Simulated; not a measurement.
Reactions of CH2N2, SMILES `N#CN`.

Isolated molecules relaxed with PBE0-D4/def2-TZVP; ΔE leaves out vibrations. CCSD(T)/CBS is the MP2 limit (def2-TZVPP, def2-QZVPP) plus CCSD(T) − MP2 in def2-TZVPP, frozen cores. Small cases extrapolate CCSD(T) itself. DFT in def2-TZVPP. Open shells (•) are unrestricted, without spin–orbit coupling. Spin–orbit coupling would lower the free atoms: a little for C. Each species was taken in one conformer, which may not be the lowest.

```tsv
reaction	HF/CBS(def2) (kJ/mol)	B97M-V (kJ/mol)	ωB97X-V (kJ/mol)
`N#CN` + CH₄ → `CC#N` + NH₃	-31	-26	-28
`N#CN` → C• + 2 H• + 2 N•	1255	2029	2043
`N#CN` → `N=C=N`	24	-8	8
`N#CN` + `FC(F)F` → `N#CC(F)(F)F` + NH₃	41	23	29
```

(1) Give the CCSD(T)/CBS values in the same order. (Best estimate.)

Largest T1 diagnostic: 0.017, for `N=C=N`.

Extrapolated directly: `N#CN` + CH₄ → `CC#N` + NH₃; `N#CN` → C• + 2 H• + 2 N•; `N#CN` → `N=C=N`.

## Answers

(1) The calculation gave: -36, 2022, 15, 20 kJ/mol.

Wall times of runs on species here: CCSD(T)/def2-QZVPP single point (6 runs), 4.8 to 44 s each. They ran on 2 to 4 threads of various AMD EPYC, Arm Neoverse and Intel Xeon processors (where recorded). Some shared hosts; development build.
